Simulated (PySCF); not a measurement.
Work out the structure from these simulated measurements.

Formula: C5H8O.

- NMR, other nuclei: isotropic shieldings of nuclei other than C and H, by class: 254 (1 O) ppm [GIAO HF/pcSseg-2]
- Rotational structure: rotational constants A, B, C: 4.829, 2.771, 2.703 GHz [PBE0-D3(BJ)/def2-SVP]
- UV, first state: lowest singlet excitation: 6.47 eV (191 nm, f = 0.000) [TDDFT wB97X-D/def2-SVPD]
- Polarisability: 64.4 au [wB97X-D/def2-SVPD]
- Dipole: 1.41 D [wB97X-D/def2-SVPD]
- 13C NMR: chemical shifts (computed TMS as zero) by class: 91.2 (1 C), 80.5 (1 C), 58.5 (1 C), 32.0 (2 C) ppm [GIAO HF/pcSseg-2]
- 1H NMR: chemical shifts (computed TMS as zero) by class: 2.71 (1 H), 1.38 (6 H), 1.00 (1 H) ppm [GIAO HF/pcSseg-2]

Electronic properties: PySCF, gas phase, density fitting. Levels stand in brackets. Geometry: PBE0-D3(BJ)/def2-SVP, one conformer, isolated molecule. Each NMR value is the plain mean over a class of atoms that symmetry, rotation or inversion makes alike.

**Question.** Give a SMILES that accounts for the data.

**Answer.** Numbering: `[CH:1]#[C:2][C:3]([CH3:4])([CH3:5])[OH:6]`. Its formula, C5H8O, gives 2 degrees of unsaturation: 0 rings and 2 π bonds in the structure found. 5 carbons fall into 4 classes; from least to most shielded: alkyne carbon [C2] (91.2 ppm), terminal alkyne carbon [C1] (80.5 ppm), carbinol carbon (C–OH) [C3] (58.5 ppm), methyl carbon [C4/C5] (32.0 ppm, 2 C, up to 3.7 ppm apart in this geometry). Hydrogen classes from least to most shielded: 1 H on a terminal alkyne carbon, C1 (2.71 ppm), 6 H on 2 methyl carbons, C4/C5 (1.38 ppm, a mean of values up to 0.5 ppm apart in this geometry), 1 H on an alcohol oxygen, O6 (1.00 ppm). The other shieldings belong to: 254 ppm, alcohol oxygen [O6]. By its constants the optimised geometry is an asymmetric top. Structure: 2-methyl-3-butyn-2-ol, `C#CC(C)(C)O`. Computed isomers that give other values at the same levels: `CO[C@]12C[C@H]1C2` (rotational constant A: 7.696 GHz; this holds for the one conformer computed); `C=C(C=O)CC` (rotational constant A: 4.080 GHz; this holds for the one conformer computed); `C/C=C(/C)C=O` (lowest singlet excitation: 3.81 eV (325 nm, f = 0.000)). The assignments are read from this structure; whether some other isomer fits the data as well wasn't checked.

The values belong to the conformer `[CH:1]#[C:2][C:3]([CH3:4])([CH3:5])[OH:6]`: H–O6–C3–C2 56°.

Wall times with 14 atoms in the input: HF/pcSseg-2 NMR shielding, 36 s; PBE0-D3(BJ)/def2-SVP geometry optimisation (3 runs), 43 to 68 s each; TDDFT wB97X-D/def2-SVPD (2 runs), 86 s to 3.5 min each. They ran on one thread of Arm Neoverse V1 (where recorded). This isn't a like-for-like benchmark. Some hosts were shared with other jobs.
